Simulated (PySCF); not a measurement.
PySCF input for C2H4, SMILES C=C (connectivity only; charge and spin as stated), charge +1, multiplicity 2, r2SCAN/def2-TZVPD. Geometry: B3LYP-D3(BJ)/def2-TZVP. The multiplicity is an assumed one; other spin states were not compared.

```python
import numpy as np
from pyscf import gto, scf, dft, lo
from pyscf.data import radii
from pyscf.prop.polarizability import uks as pol

mol = gto.M(
    atom='''
    C     0.69378903   -0.00000000   -0.00000000
    C    -0.69378903    0.00000000    0.00000000
    H     1.25712066   -0.90358158   -0.23095213
    H     1.25712067    0.90358158    0.23095213
    H    -1.25712066    0.90358158   -0.23095213
    H    -1.25712067   -0.90358158    0.23095212
    ''',
    basis='def2-TZVPD',
    charge=1,
    spin=1,
    max_memory=1600,
    verbose=4,
)
mf = dft.UKS(mol, xc='r2scan').density_fit(auxbasis='def2-universal-jkfit')
mf.grids.level = 4
mf.conv_tol = 1e-10
mf.max_cycle = 100
mf.kernel()
fine, coarse = mf.grids, dft.Grids(mol).set(level=1).build(with_non0tab=True)
for _ in range(3):  # follow internal instabilities
    mf.grids = coarse
    mo, _, stable, _ = mf.stability(return_status=True, nroots=4)
    mf.grids = fine
    if stable:
        break
    mf.kernel(mf.make_rdm1(mo, mf.mo_occ))
mf.analyze()

# [left out here: the lines that compute and print the populations, bond orders and multipoles]
```

Log of the run:

```
[...]
MO #92  energy= 2.93117223411393   | 2.94513835709473   occ= 0 | 0
MO #93  energy= 3.02891321776104   | 3.02870460193941   occ= 0 | 0
MO #94  energy= 3.05062108125124   | 3.0559602428597    occ= 0 | 0
MO #95  energy= 3.16393457968221   | 3.16302077603349   occ= 0 | 0
MO #96  energy= 3.19592789965349   | 3.19365581008295   occ= 0 | 0
MO #97  energy= 3.24027983132976   | 3.2504930168584    occ= 0 | 0
MO #98  energy= 3.42780510415346   | 3.43153487001877   occ= 0 | 0
MO #99  energy= 3.45583286083619   | 3.46137159852874   occ= 0 | 0
MO #100 energy= 3.48933231305039   | 3.49899726374991   occ= 0 | 0
MO #101 energy= 3.85259458968009   | 3.84981697261623   occ= 0 | 0
MO #102 energy= 4.02866844163294   | 4.02259080417371   occ= 0 | 0
MO #103 energy= 4.08133446732612   | 4.07693278408308   occ= 0 | 0
MO #104 energy= 4.101546133631     | 4.10038522973592   occ= 0 | 0
MO #105 energy= 4.28104639111829   | 4.2783367082974    occ= 0 | 0
MO #106 energy= 4.3630247522509    | 4.36696363236797   occ= 0 | 0
MO #107 energy= 4.42315173756451   | 4.40818068328076   occ= 0 | 0
MO #108 energy= 4.71409803411967   | 4.71585278835018   occ= 0 | 0
MO #109 energy= 21.8775648891439   | 21.8816466683272   occ= 0 | 0
MO #110 energy= 22.2527399461168   | 22.2558430020001   occ= 0 | 0

To work with the spin densities directly, `use mulliken_meta_spin()` only printing them here.

 ** Mulliken spin pop alpha/beta on meta-lowdin orthogonal AOs **
 ** Mulliken Spin Density (per AO)  **
spin_pop of  0 C 1s       -0.00001
spin_pop of  0 C 2s        0.02808
spin_pop of  0 C 3s       -0.00037
spin_pop of  0 C 4s        0.00001
spin_pop of  0 C 5s        0.00000
spin_pop of  0 C 6s        0.00002
spin_pop of  0 C 2px      -0.00612
spin_pop of  0 C 2py       0.08942
spin_pop of  0 C 2pz       0.39035
spin_pop of  0 C 3px      -0.00018
spin_pop of  0 C 3py       0.00003
spin_pop of  0 C 3pz       0.00006
spin_pop of  0 C 4px      -0.00011
spin_pop of  0 C 4py       0.00000
spin_pop of  0 C 4pz       0.00014
spin_pop of  0 C 3dxy      0.00015
spin_pop of  0 C 3dyz     -0.00062
spin_pop of  0 C 3dz^2    -0.00117
spin_pop of  0 C 3dxz      0.00091
spin_pop of  0 C 3dx2-y2    0.00033
spin_pop of  0 C 4dxy      0.00011
spin_pop of  0 C 4dyz     -0.00000
spin_pop of  0 C 4dz^2    -0.00001
spin_pop of  0 C 4dxz      0.00001
spin_pop of  0 C 4dx2-y2   -0.00000
spin_pop of  0 C 5dxy      0.00002
spin_pop of  0 C 5dyz     -0.00001
spin_pop of  0 C 5dz^2    -0.00000
spin_pop of  0 C 5dxz      0.00004
spin_pop of  0 C 5dx2-y2   -0.00002
spin_pop of  0 C 4f-3     -0.00001
spin_pop of  0 C 4f-2     -0.00003
spin_pop of  0 C 4f-1     -0.00004
spin_pop of  0 C 4f+0     -0.00004
spin_pop of  0 C 4f+1     -0.00018
spin_pop of  0 C 4f+2     -0.00002
spin_pop of  0 C 4f+3      0.00027
spin_pop of  1 C 1s       -0.00001
spin_pop of  1 C 2s        0.02808
spin_pop of  1 C 3s       -0.00037
spin_pop of  1 C 4s        0.00001
spin_pop of  1 C 5s        0.00000
spin_pop of  1 C 6s        0.00002
spin_pop of  1 C 2px      -0.00612
spin_pop of  1 C 2py       0.08942
spin_pop of  1 C 2pz       0.39035
spin_pop of  1 C 3px      -0.00018
spin_pop of  1 C 3py       0.00003
spin_pop of  1 C 3pz       0.00006
spin_pop of  1 C 4px      -0.00011
spin_pop of  1 C 4py       0.00000
spin_pop of  1 C 4pz       0.00014
spin_pop of  1 C 3dxy      0.00015
spin_pop of  1 C 3dyz     -0.00062
spin_pop of  1 C 3dz^2    -0.00117
spin_pop of  1 C 3dxz      0.00091
spin_pop of  1 C 3dx2-y2    0.00033
spin_pop of  1 C 4dxy      0.00011
spin_pop of  1 C 4dyz     -0.00000
spin_pop of  1 C 4dz^2    -0.00001
spin_pop of  1 C 4dxz      0.00001
spin_pop of  1 C 4dx2-y2   -0.00000
spin_pop of  1 C 5dxy      0.00002
spin_pop of  1 C 5dyz     -0.00001
spin_pop of  1 C 5dz^2    -0.00000
spin_pop of  1 C 5dxz      0.00004
spin_pop of  1 C 5dx2-y2   -0.00002
spin_pop of  1 C 4f-3     -0.00001
spin_pop of  1 C 4f-2     -0.00003
spin_pop of  1 C 4f-1     -0.00004
spin_pop of  1 C 4f+0     -0.00004
spin_pop of  1 C 4f+1     -0.00018
spin_pop of  1 C 4f+2     -0.00002
spin_pop of  1 C 4f+3      0.00027
spin_pop of  2 H 1s       -0.00060
spin_pop of  2 H 2s       -0.00016
spin_pop of  2 H 3s        0.00012
spin_pop of  2 H 2px       0.00002
spin_pop of  2 H 2py      -0.00003
spin_pop of  2 H 2pz       0.00011
spin_pop of  2 H 3px      -0.00005
spin_pop of  2 H 3py      -0.00004
spin_pop of  2 H 3pz       0.00010
spin_pop of  3 H 1s       -0.00060
spin_pop of  3 H 2s       -0.00016
spin_pop of  3 H 3s        0.00012
spin_pop of  3 H 2px       0.00002
spin_pop of  3 H 2py      -0.00003
spin_pop of  3 H 2pz       0.00011
spin_pop of  3 H 3px      -0.00005
spin_pop of  3 H 3py      -0.00004
spin_pop of  3 H 3pz       0.00010
spin_pop of  4 H 1s       -0.00060
spin_pop of  4 H 2s       -0.00016
spin_pop of  4 H 3s        0.00012
spin_pop of  4 H 2px       0.00002
spin_pop of  4 H 2py      -0.00003
spin_pop of  4 H 2pz       0.00011
spin_pop of  4 H 3px      -0.00005
spin_pop of  4 H 3py      -0.00004
spin_pop of  4 H 3pz       0.00010
spin_pop of  5 H 1s       -0.00060
spin_pop of  5 H 2s       -0.00016
spin_pop of  5 H 3s        0.00012
spin_pop of  5 H 2px       0.00002
spin_pop of  5 H 2py      -0.00003
spin_pop of  5 H 2pz       0.00011
spin_pop of  5 H 3px      -0.00005
spin_pop of  5 H 3py      -0.00004
spin_pop of  5 H 3pz       0.00010
 ** Mulliken Spin Density (per atom)  **
spin density of  0 C =      0.50105
spin density of  1 C =      0.50105
spin density of  2 H =     -0.00053
spin density of  3 H =     -0.00053
spin density of  4 H =     -0.00053
spin density of  5 H =     -0.00053
 ** Mulliken pop alpha/beta on meta-lowdin orthogonal AOs **
 ** Mulliken pop       alpha | beta **
pop of  0 C 1s        0.99995 | 0.99996
pop of  0 C 2s        0.55933 | 0.53125
pop of  0 C 3s        0.00217 | 0.00254
pop of  0 C 4s        0.00067 | 0.00066
pop of  0 C 5s        0.00024 | 0.00024
pop of  0 C 6s        0.00016 | 0.00013
pop of  0 C 2px       0.53605 | 0.54217
pop of  0 C 2py       0.61363 | 0.52421
pop of  0 C 2pz       0.49598 | 0.10563
pop of  0 C 3px       0.00325 | 0.00342
pop of  0 C 3py       0.00272 | 0.00269
pop of  0 C 3pz       0.00046 | 0.00040
pop of  0 C 4px       0.00035 | 0.00046
pop of  0 C 4py       0.00048 | 0.00048
pop of  0 C 4pz       0.00020 | 0.00006
pop of  0 C 3dxy      0.00051 | 0.00036
pop of  0 C 3dyz      0.00007 | 0.00069
pop of  0 C 3dz^2     0.00057 | 0.00174
pop of  0 C 3dxz      0.00092 | 0.00001
pop of  0 C 3dx2-y2    0.00168 | 0.00135
pop of  0 C 4dxy      0.00079 | 0.00067
pop of  0 C 4dyz      0.00001 | 0.00001
pop of  0 C 4dz^2     0.00003 | 0.00004
pop of  0 C 4dxz      0.00003 | 0.00003
pop of  0 C 4dx2-y2    0.00003 | 0.00003
pop of  0 C 5dxy      0.00041 | 0.00040
pop of  0 C 5dyz      0.00003 | 0.00004
pop of  0 C 5dz^2     0.00011 | 0.00012
pop of  0 C 5dxz      0.00006 | 0.00002
pop of  0 C 5dx2-y2    0.00015 | 0.00017
pop of  0 C 4f-3      0.00004 | 0.00005
pop of  0 C 4f-2      0.00009 | 0.00012
pop of  0 C 4f-1      0.00017 | 0.00021
pop of  0 C 4f+0      0.00016 | 0.00020
pop of  0 C 4f+1      0.00013 | 0.00030
pop of  0 C 4f+2      0.00002 | 0.00003
pop of  0 C 4f+3      0.00083 | 0.00056
pop of  1 C 1s        0.99995 | 0.99996
pop of  1 C 2s        0.55933 | 0.53125
pop of  1 C 3s        0.00217 | 0.00254
pop of  1 C 4s        0.00067 | 0.00066
pop of  1 C 5s        0.00024 | 0.00024
pop of  1 C 6s        0.00016 | 0.00013
pop of  1 C 2px       0.53605 | 0.54217
pop of  1 C 2py       0.61363 | 0.52421
pop of  1 C 2pz       0.49598 | 0.10563
pop of  1 C 3px       0.00325 | 0.00342
pop of  1 C 3py       0.00272 | 0.00269
pop of  1 C 3pz       0.00046 | 0.00040
pop of  1 C 4px       0.00035 | 0.00046
pop of  1 C 4py       0.00048 | 0.00048
pop of  1 C 4pz       0.00020 | 0.00006
pop of  1 C 3dxy      0.00051 | 0.00036
pop of  1 C 3dyz      0.00007 | 0.00069
pop of  1 C 3dz^2     0.00057 | 0.00174
pop of  1 C 3dxz      0.00092 | 0.00001
pop of  1 C 3dx2-y2    0.00168 | 0.00135
pop of  1 C 4dxy      0.00079 | 0.00067
pop of  1 C 4dyz      0.00001 | 0.00001
pop of  1 C 4dz^2     0.00003 | 0.00004
pop of  1 C 4dxz      0.00003 | 0.00003
pop of  1 C 4dx2-y2    0.00003 | 0.00003
pop of  1 C 5dxy      0.00041 | 0.00040
pop of  1 C 5dyz      0.00003 | 0.00004
pop of  1 C 5dz^2     0.00011 | 0.00012
pop of  1 C 5dxz      0.00006 | 0.00002
pop of  1 C 5dx2-y2    0.00015 | 0.00017
pop of  1 C 4f-3      0.00004 | 0.00005
pop of  1 C 4f-2      0.00009 | 0.00012
pop of  1 C 4f-1      0.00017 | 0.00021
pop of  1 C 4f+0      0.00016 | 0.00020
pop of  1 C 4f+1      0.00013 | 0.00030
pop of  1 C 4f+2      0.00002 | 0.00003
pop of  1 C 4f+3      0.00083 | 0.00056
pop of  2 H 1s        0.38006 | 0.38065
pop of  2 H 2s        0.00399 | 0.00414
pop of  2 H 3s        0.00211 | 0.00199
pop of  2 H 2px       0.00065 | 0.00063
pop of  2 H 2py       0.00052 | 0.00055
pop of  2 H 2pz       0.00013 | 0.00002
pop of  2 H 3px       0.00068 | 0.00073
pop of  2 H 3py       0.00042 | 0.00046
pop of  2 H 3pz       0.00020 | 0.00010
pop of  3 H 1s        0.38006 | 0.38065
pop of  3 H 2s        0.00399 | 0.00414
pop of  3 H 3s        0.00211 | 0.00199
pop of  3 H 2px       0.00065 | 0.00063
pop of  3 H 2py       0.00052 | 0.00055
pop of  3 H 2pz       0.00013 | 0.00002
pop of  3 H 3px       0.00068 | 0.00073
pop of  3 H 3py       0.00042 | 0.00046
pop of  3 H 3pz       0.00020 | 0.00010
pop of  4 H 1s        0.38006 | 0.38065
pop of  4 H 2s        0.00399 | 0.00414
pop of  4 H 3s        0.00211 | 0.00199
pop of  4 H 2px       0.00065 | 0.00063
pop of  4 H 2py       0.00052 | 0.00055
pop of  4 H 2pz       0.00013 | 0.00002
pop of  4 H 3px       0.00068 | 0.00073
pop of  4 H 3py       0.00042 | 0.00046
pop of  4 H 3pz       0.00020 | 0.00010
pop of  5 H 1s        0.38006 | 0.38065
pop of  5 H 2s        0.00399 | 0.00414
pop of  5 H 3s        0.00211 | 0.00199
pop of  5 H 2px       0.00065 | 0.00063
pop of  5 H 2py       0.00052 | 0.00055
pop of  5 H 2pz       0.00013 | 0.00002
pop of  5 H 3px       0.00068 | 0.00073
pop of  5 H 3py       0.00042 | 0.00046
pop of  5 H 3pz       0.00020 | 0.00010
In total             8.00000 | 7.00000
 [note: PySCF takes these on meta-Lowdin orbitals]
 ** Mulliken atomic charges   ( Nelec_alpha | Nelec_beta ) **
charge of  0C =      0.05605  (     3.22250      2.72145 )
charge of  1C =      0.05605  (     3.22250      2.72145 )
charge of  2H =      0.22197  (     0.38875      0.38928 )
charge of  3H =      0.22197  (     0.38875      0.38928 )
charge of  4H =      0.22197  (     0.38875      0.38928 )
charge of  5H =      0.22197  (     0.38875      0.38928 )

WARN: System has nonzero charge 1; the dipole moment is origin-dependent.
Location of origin: [0. 0. 0.]

Dipole moment(X, Y, Z, Debye): -0.00000,  0.00000, -0.00000
Mulliken charges [-0.0702 -0.0702  0.2851  0.2851  0.2851  0.2851] spin [ 0.5012  0.5012 -0.0006 -0.0006 -0.0006 -0.0006]
lowdin charges [0.248 0.248 0.126 0.126 0.126 0.126] spin [0.4534 0.4534 0.0233 0.0233 0.0233 0.0233]
meta_lowdin charges [0.0561 0.0561 0.222  0.222  0.222  0.222 ] spin [ 5.011e-01  5.011e-01 -5.000e-04 -5.000e-04 -5.000e-04 -5.000e-04]
bond order C1-C2: Mayer 1.529, Wiberg (Lowdin) 1.929
bond order C1-H3: Mayer 0.890, Wiberg (Lowdin) 0.871
bond order C2-H3: Mayer 0.004, Wiberg (Lowdin) 0.213
bond order C1-H4: Mayer 0.890, Wiberg (Lowdin) 0.871
bond order C2-H4: Mayer 0.004, Wiberg (Lowdin) 0.213
bond order H3-H4: Mayer 0.011, Wiberg (Lowdin) 0.106
bond order C1-H5: Mayer 0.004, Wiberg (Lowdin) 0.213
bond order C2-H5: Mayer 0.890, Wiberg (Lowdin) 0.871
bond order C1-H6: Mayer 0.004, Wiberg (Lowdin) 0.213
bond order C2-H6: Mayer 0.890, Wiberg (Lowdin) 0.871
bond order H5-H6: Mayer 0.011, Wiberg (Lowdin) 0.106
dipole / D [-0.  0. -0.] traceless quadrupole (Buckingham) / D A [[ 4.6286  0.      0.    ]
 [ 0.     -0.1036  0.    ]
 [ 0.      0.     -4.5251]]
ESP charges [0.0831 0.0831 0.2085 0.2085 0.2085 0.2085]
Isotropic polarizability 20.0030872216
Polarizability anisotropy 12.140233257
```

The calculation finished and met its thresholds.
